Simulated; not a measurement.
A nudged elastic band was laid between two geometries of FH + H4Si (7 atoms, charge 0, multiplicity 1).

These are results of RKS PBE-D4/6-31G*, not measurements.

```yaml
movable_images: 7
climbing_image: yes
spring: 5.0 eV/Å²
optimiser: quadratic models (default)
start_path: through a guess of the saddle point
force_threshold: 0.03 eV/Å
iteration_limit: 60
end_points: relaxed
```

First end point:

```xyz
7
Properties=species:S:1:pos:R:3
Si 0.302 0.000 -0.126
H 0.320 0.000 1.379
H 1.730 0.000 -0.588
H -0.383 1.232 -0.623
H -0.383 -1.232 -0.623
F -2.506 0.000 1.274
H -1.846 0.000 1.947
```

Last end point:

```xyz
7
Properties=species:S:1:pos:R:3
Si -0.184 0.000 -0.794
H -0.802 0.000 3.618
H 1.216 0.000 -0.256
H -0.404 1.225 -1.628
H -0.404 -1.225 -1.628
F -1.239 0.000 0.447
H -0.949 0.000 2.881
```

(1) What changes between the two ends?

(2) What energy profile does the band end with?

(3) What is the geometry of the highest image?

The band took 13 iterations and roughly 70 core-seconds.

Answers

(1) Bonds broken: Si1–H2, F6–H7. Bonds formed: Si1–F6, H2–H7. FH + H4Si becomes FH3Si + H2.

(2) It converged. The highest image is number 2 of 0 to 8, 1.13 eV above the first end and 2.32 eV above the last; the last end lies 1.20 eV below the first. A vibrational analysis at the climbing image gives 2 clearly imaginary modes (1060i, 190i cm⁻¹): a point of higher order, so a lower path passes nearby. The orbitals stay closed-shell, which can raise the energy where a bond breaks towards radicals; this wasn't checked here.

```json
{"image": "0", "path coordinate (Å)": "0.00", "energy (eV)": "0.00", "Si1–H2 (Å)": "1.51", "F6–H7 (Å)": "0.94", "Si1–F6 (Å)": "3.14"}
{"image": "1", "path coordinate (Å)": "0.79", "energy (eV)": "0.20", "Si1–H2 (Å)": "1.53", "F6–H7 (Å)": "0.96", "Si1–F6 (Å)": "2.58"}
{"image": "2", "path coordinate (Å)": "1.58", "energy (eV)": "1.13", "Si1–H2 (Å)": "1.72", "F6–H7 (Å)": "1.20", "Si1–F6 (Å)": "1.94"}
{"image": "3", "path coordinate (Å)": "2.18", "energy (eV)": "0.11", "Si1–H2 (Å)": "2.11", "F6–H7 (Å)": "1.64", "Si1–F6 (Å)": "1.69"}
{"image": "4", "path coordinate (Å)": "2.78", "energy (eV)": "-0.74", "Si1–H2 (Å)": "2.59", "F6–H7 (Å)": "1.90", "Si1–F6 (Å)": "1.64"}
{"image": "5", "path coordinate (Å)": "3.38", "energy (eV)": "-1.11", "Si1–H2 (Å)": "3.13", "F6–H7 (Å)": "2.17", "Si1–F6 (Å)": "1.63"}
{"image": "6", "path coordinate (Å)": "3.97", "energy (eV)": "-1.19", "Si1–H2 (Å)": "3.70", "F6–H7 (Å)": "2.41", "Si1–F6 (Å)": "1.63"}
{"image": "7", "path coordinate (Å)": "4.57", "energy (eV)": "-1.20", "Si1–H2 (Å)": "4.12", "F6–H7 (Å)": "2.45", "Si1–F6 (Å)": "1.63"}
{"image": "8", "path coordinate (Å)": "5.17", "energy (eV)": "-1.20", "Si1–H2 (Å)": "4.46", "F6–H7 (Å)": "2.45", "Si1–F6 (Å)": "1.63"}
```

(3) 
```xyz
7
Properties=species:S:1:pos:R:3
Si -0.202 0.000 -0.038
H 0.060 0.000 1.659
H 1.312 0.000 -0.076
H -0.551 1.281 -0.724
H -0.551 -1.281 -0.724
F -1.894 0.000 0.904
H -0.940 0.000 1.640
```

The run took 66 s on 1 thread of AMD EPYC 7R43 64-Core Processor (Zen 3), on a shared host, peak memory 0.11 GiB.
